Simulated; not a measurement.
## Energy profile

The step: C₂H₄Cl₂ (CC(Cl)Cl) → C₂H₃Cl (C=CCl) + HCl; bonds formed: Cl1–H8; bonds broken: Cl1–C2, C5–H8 (atoms numbered as in the saddle structure below).

Cl1  (-1.654, -0.936, 1.304)
C2  (-0.318, 0.438, -0.547)
Cl3  (-0.776, -0.211, -2.012)
H4  (-0.955, 1.234, -0.184)
C5  (0.827, 0.012, 0.141)
H6  (1.258, 0.747, 0.816)
H7  (1.518, -0.631, -0.392)
H8  (0.100, -0.653, 0.873)
(Å)

Electronic energies by CCSD(T) at an estimated basis limit (MP2 extrapolated from triple and quadruple zeta, plus CCSD(T) − MP2 in triple zeta), on PBE0-D4/def2-TZVP structures; C$_{2}$H$_{4}$Cl$_{2}$, closed shell; no counterpoise correction. Program: an electronic-structure code. Basis: def2-TZVPP and def2-QZVPP. Cores are frozen in the correlated methods. Extrapolation: Hartree–Fock as exp(−7.88 √X), correlation as X^−2.97.

Question: Give the profile in kcal/mol, counted from the start structure. (Judge from chemistry; the value comes from the calculation.)

Answer: By the calculation:
| point | kcal/mol |
| --- | --- |
| start structure | 0.00 |
| saddle | 60.64 |
| end structure | 17.24 |
| separated: HCl (Cl1, H8; singlet) + C$_{2}$H$_{3}$Cl (linked as [CH2][CH][Cl]; C2, Cl3, H4, C5, H6, H7; singlet) | 19.46 |

T1 diagnostic: at most 0.028. The T1 diagnostic is large here, which may signal multireference character or strong orbital relaxation, so CCSD(T) is less sure.

For scale, one of the runs: CCSD(T)/def2-TZVPP, 202 basis functions, launched by `dft run in.yaml --threads 4 --pin off --events-out ev --progress --plain --max-ram 9574MiB`. Hardware: 4 CPU threads of an Arm Neoverse V1, shared host. Wall time 48 s; peak host memory 2.5 GiB.
